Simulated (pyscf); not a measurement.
**Concerted two-bond exchange: H₃C–SiH₂–Cl + H atom (H•) → H₃C–SiH₂• + hydrogen chloride (HCl)**

Gas phase, doublet surface, charge 0. Bonds broken: Si2–H8, Si2–Cl9. Bonds formed: Si2–H6, H8–Cl9. Single points on ωB97X-D3(BJ)/def2-SVP structures (PySCF, gas phase). MP2 and CC: frozen core, UHF for open shells. ΔMP2 is the change of the MP2 total energy from the triple- to the quadruple-zeta basis.

Transition state (Å):

```xyz
9

C      0.9591    -0.0731     0.6017
Si    -0.3823     0.7021    -0.4439
H      1.7569     0.6636     0.7856
H      1.4025    -0.9344     0.0807
H      0.5569    -0.3976     1.5743
H     -1.0941     1.6608     0.5278
H     -1.4840    -0.1849    -0.8903
H     -0.2443     2.1490    -1.1606
Cl     0.7649     0.7378    -2.4110
```

One imaginary mode, 400i cm⁻¹; descent along it reached the two sides named.

```
bond     change  reactant side (Å)  saddle  product side
-------  ------  -----------------  ------  ------------
Si2–H8   breaks              1.488   1.621         2.397
Si2–Cl9  breaks              2.075   2.277           3.6
Si2–H6    forms                3.6   1.539         1.494
H8–Cl9    forms                2.9   2.139         1.308
```

Electronic energies relative to the separated reactants (kcal/mol):

```
level                             barrier  reaction energy  reverse barrier
--------------------------------  -------  ---------------  ---------------
ωB97X-D3(BJ)/def2-TZVP               15.7            +11.5              4.1
PBE/def2-TZVP                         7.6             +5.8              1.9
r²SCAN/def2-TZVP                      8.3             +6.2              2.1
B3LYP-D3(BJ)/def2-TZVP               10.0             +5.8              4.2
PBE0-D3(BJ)/def2-TZVP                11.6             +7.9              3.7
M06-2X/def2-TZVP                     15.8             +8.3              7.5
ωB97M-D3(BJ)/def2-TZVP               15.6             +9.2              6.4
HF/def2-TZVP                         34.0            +10.8             23.2
MP2/def2-QZVPP                       21.5            +11.8              9.7
CCSD/def2-TZVPP                      18.8             +5.2             13.6
CCSD(T)/def2-TZVPP                   17.3             +6.0             11.3
CCSD(T)/def2-TZVPP + ΔMP2(QZVPP)     16.8             +7.0              9.9
```

With CCSD(T)/def2-TZVPP + ΔMP2(QZVPP) energies and thermal terms (ideal gas, 1 atm, RRHO with modes under 100 cm⁻¹ raised to 100, one conformer, R ln 2 for chiral ones without a mode under 150 cm⁻¹), in kcal/mol:

```csv
T (K),ΔH‡,ΔG‡,ΔH,ΔG
298,17.5,24.4,+8.8,+5.7
600,16.8,31.8,+8.1,+2.9
900,16.3,39.4,+7.2,+0.6
1200,15.9,47.2,+6.3,-1.5
```

The same reactants have a lower exit, to H₃C–SiH•–Cl + H₂ (barrier +4.8 kcal/mol at ωB97M-D3(BJ), against +15.6 kcal/mol here). One saddle was located; it need not be the lowest between these sides. The CCSD(T) − MP2 part came from the unnamed code, without density fitting, on the same reference.
